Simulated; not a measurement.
Input file:

```yaml
crystal:
  periodic: [false, false, false]
  atoms:
    - {symbol: C, position_ang: [0.000000, 0.000000, -2.044467]}
    - {symbol: O, position_ang: [0.000000, 0.000000, -0.896767]}
    - {symbol: S, position_ang: [0.000000, 0.000000, 2.941233]}
basis:
  gaussian: {orbitals: cc-pVDZ}
magnetization: {spin_polarized: false}
correlation: {method: ccsd_t, electrons: outside_noble_gas}
```

```sh
$ dft run in.yaml --threads 1 --pin off --events-out ev --progress --plain --max-ram 2393MiB
```

Log:

```
455 factors; integrals over basis functions are off by at most 1.4e-3 eV
mean field evaluation 1: about -13880.9681 eV, gradient 2.5e1 eV
mean field evaluation 2: about -13880.9718 eV, gradient 2.5e1 eV
mean field evaluation 4: about -13882.1775 eV, gradient 1.8e0 eV
mean field evaluation 8: about -13882.1870 eV, gradient 8.3e-5 eV
mean field evaluation 16: about -13882.1869 eV, gradient 2.5e-1 eV
mean field evaluation 32: about -13882.1619 eV, gradient 4.0e-1 eV
mean field evaluation 64: about -13882.1357 eV, gradient 9.1e-7 eV
mean field evaluation 96: about -13882.1357 eV, gradient 1.5e-3 eV
mean field evaluation 128: about -13882.1357 eV, gradient 3.3e-4 eV
mean field -13882.18703686 eV, -510.1609639203 hartree, gradient 1.9e-6 eV, S^2 0.000000; 7 other end points of the search recorded, 0 dependent functions left out; unrestricted orbitals would lower it
determinant -13882.18703686 eV, -510.1609639203 hartree, with singles and doubles -13893.75819664 eV, -510.5861961992 hartree
determinant -13882.13571797 eV, -510.1590779857 hartree, with singles and doubles -13893.73167964 eV, -510.5852217173 hartree
determinant -13882.18703686 eV, -510.1609639203 hartree, with singles and doubles -13893.78073372 eV, -510.5870244215 hartree
determinant -13882.13571797 eV, -510.1590779857 hartree, with singles and doubles -13893.75503695 eV, -510.5860800823 hartree
unrestricted determinant -13883.91072788 eV, -510.2243083968 hartree, S^2 1.0198
7 core orbitals not correlated: weight in the atoms' cores, before any rotation towards them, 1.000 or more for the frozen orbitals, at most 0.000 for the correlated occupied ones
reference -13882.18703686 eV, -510.1609639203 hartree; 8, 8 occupied and 31, 31 virtual orbitals, 455 factors
second order -10.51506027 eV of doubles, -0.00000000 eV of singles
cycle   1  -11.59369600 eV  change    8.6e-7 eV  update   1.7e-6
perturbative correction -0.44309701 eV, -0.0162835148 hartree
Total energy: -13894.22382987 eV, -510.6033079047 hartree
```

Ran on 1 thread of Arm Neoverse V1, shared host: 2.2 s wall, 0.09 GiB peak host memory.
